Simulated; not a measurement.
Consider the substitution at a C–S bond: `CSC(O)O` + NH₃ → `NC(O)O` + CH₃SH.

Isolated molecules relaxed with PBE0-D4/def2-TZVP; ΔE leaves out vibrations. CCSD(T)/CBS adds triple-zeta CCSD(T) − MP2 to the extrapolated MP2 energy (def2 sets, frozen cores). This one scheme is used for every species. Functionals use def2-TZVPP. B3LYP here is the variant with VWN-RPA as its local correlation; programs differ in this. Each species was taken in one conformer, which may not be the lowest.

(1) Is it downhill or uphill in electronic energy at CCSD(T)/CBS, and by how much? (Estimate.)

(2) What do these levels give: PBE-D4, r2SCAN-D4, PBE0-D4, ωB97X-V, B3LYP, HF/def2-TZVPP, MP2/def2-TZVPP, SCS-MP2/def2-TZVPP, CCSD(T)/def2-TZVPP, HF/def2-QZVPP, MP2/def2-QZVPP, SCS-MP2/def2-QZVPP? (Best estimate.)

Largest T1 diagnostic among the species: 0.011.

Results:

(1) The calculation gave: Downhill: ΔE = -0.9 kcal/mol.

(2) The calculation gave: PBE-D4 -0.3, r2SCAN-D4 -1.1, PBE0-D4 -1.5, ωB97X-V -2.1, B3LYP -2.7, HF/def2-TZVPP -6.0, MP2/def2-TZVPP -1.0, SCS-MP2/def2-TZVPP -1.9, CCSD(T)/def2-TZVPP -2.1, HF/def2-QZVPP -5.9, MP2/def2-QZVPP -0.3, SCS-MP2/def2-QZVPP -1.3 kcal/mol.

From PBE to PBE0 (25 % exact exchange), in def2-TZVPP and without D4, ΔE moves by −1.1 kcal/mol. The D4 term adds +1.5 kcal/mol with B3LYP and +0.8 kcal/mol with PBE0; it sums over pairs of atoms, weighted by their polarisabilities, and B3LYP, whose exchange is more repulsive, gets the larger term. In def2-TZVPP, CCSD(T) changes the Hartree–Fock value by +3.9 kcal/mol (the triples alone add +0.9 kcal/mol) and MP2 changes it by +5.0 kcal/mol.

Wall times of runs on species here (4 to 11 atoms): PBE0-D4/def2-TZVPP single point (4 runs), 0.35 to 2.7 s each; wB97X-V/def2-TZVPP single point (4 runs), 0.9 to 7 s each; PBE0-D4/def2-TZVP relaxation (4 runs), 2.4 to 26 s each; CCSD(T)/def2-TZVPP single point (4 runs), 1.4 s to 2.9 min each. They ran on 2 to 4 threads of various AMD EPYC, Arm Neoverse and Intel Xeon processors. The hosts were shared with other jobs. The program was a development build.
